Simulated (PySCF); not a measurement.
# Property card for methyl propanoate (`CCC(=O)OC`)

Compound: methyl propanoate, C4H8O2.
Structure used (PBE0-D3(BJ)/def2-SVP), in Å, numbered top down from 1:
```
atom  x, y, z in Å
C1    -2.221    0.214   -0.674
C2    -1.087   -0.499    0.034
C3     0.256    0.129   -0.224
O4     0.467    1.056   -0.963
O5     1.220   -0.482    0.477
C6     2.531    0.024    0.300
H7    -2.050    0.242   -1.759
H8    -2.308    1.256   -0.334
H9    -3.179   -0.292   -0.487
H10   -1.013   -1.556   -0.277
H11   -1.233   -0.535    1.126
H12    3.170   -0.513    1.011
H13    2.565    1.106    0.494
H14    2.883   -0.151   -0.729
```

Some functional groups and rings: ester.

PBE0-D3(BJ)/def2-SVP geometry optimisation, gas phase (PySCF):

* Rotational constants A, B, C: 9.612, 2.161, 1.825 GHz

From PBE0/def2-SVPD ground state, ΔSCF and vertical TDDFT (core frozen in the response) (PySCF):

* Dipole moment: 1.80 D
* HOMO energy: -8.07 eV
* LUMO energy: 0.28 eV
* HOMO–LUMO gap: 8.35 eV
* Lowest singlet excitation: 5.98 eV (207 nm, f = 0.001)
* Strongest line among the 10 lowest singlet transitions: S3 at 8.02 eV (155 nm, f = 0.105)
* Lowest triplet excitation (Tamm–Dancoff): 5.42 eV
* Static isotropic polarisability: 57.2 au
* Vertical ionisation energy: 10.31 eV
* Electronic spatial extent ⟨r²⟩ about the centre of nuclear charge: 691 bohr²

CAM-B3LYP/pcSseg-2 ground state and GIAO shieldings, non-relativistic (PySCF):

- 13C chemical shifts (computed TMS as zero) by class: 187.7 (C3), 53.5 (C6), 30.0 (C2), 9.7 (C1) ppm
- 1H chemical shifts (computed TMS as zero) by class: 3.61 (H12/H13/H14), 2.29 (H10/H11), 1.09 (H7/H8/H9) ppm
- Isotropic shieldings of nuclei other than C and H, by class: -100 (O4), 151 (O5) ppm

**B3LYP/pcJ-1 indirect spin-spin coupling, non-relativistic, gas phase; spin–dipole term left out (PySCF)**

- Largest of the computed one-bond spin–spin couplings (means over like bonds): 13C–1H +151.6 (C6–H12 and 2 like it), 13C–1H +134.6 (C1–H7 and 2 like it), 13C–1H +131.5 (C2–H10 and 1 like it), 13C–13C +61.2 (C2–C3), 13C–13C +40.1 (C1–C2), 17O–13C +36.6 (O5–C3), 17O–13C +30.1 (O4–C3), 17O–13C +20.9 (O5–C6) Hz

delta-SCF UKS SCAN, pcX-2 on the ionised atom, pcseg-1 elsewhere, spin-free X2C (PySCF):

- Core binding energies: C1s 290.8 (C1), C1s 291.2 (C2), C1s 292.6 (C6), C1s 294.4 (C3), O1s 537.6 (O4), O1s 539.4 (O5) eV

Monoisotopic mass from the formula: 88.0524 u.

The dipole matches unit charges of opposite sign 0.38 Å apart (1 e·Å = 4.8032 D). S1 lies 2.37 eV below the HOMO–LUMO gap; its leading configuration is HOMO→LUMO, weight 0.98. The principal polarisabilities are 46.3, 56.0 and 69.5 au; their mean is the isotropic value. The polarisability is 8.48 Å³ as a volume (1 au = 0.148185 Å³), or 1.19 au for each of the 48 electrons. The largest Löwdin shares of the HOMO are 0.66 on O4, 0.10 on O5, 0.09 on C2 and 0.09 on C3. With B = h/(8π²I), that is 505.379 GHz u Å² over I, the principal moments of inertia are 52.6, 233.9 and 276.9 u Å² (most abundant isotopes).

 NMR classes are plain means over equivalent atoms (diastereotopic ones count apart unless rotation or inversion swaps them), as if these changed places fast; in this geometry the members of some classes differ.

For the NMR shielding job (CAM-B3LYP/pcSseg-2), hardware: an x86-64 server with one thread, on a shared host. Cost: 48 s wall.

One conformer stands for the species.
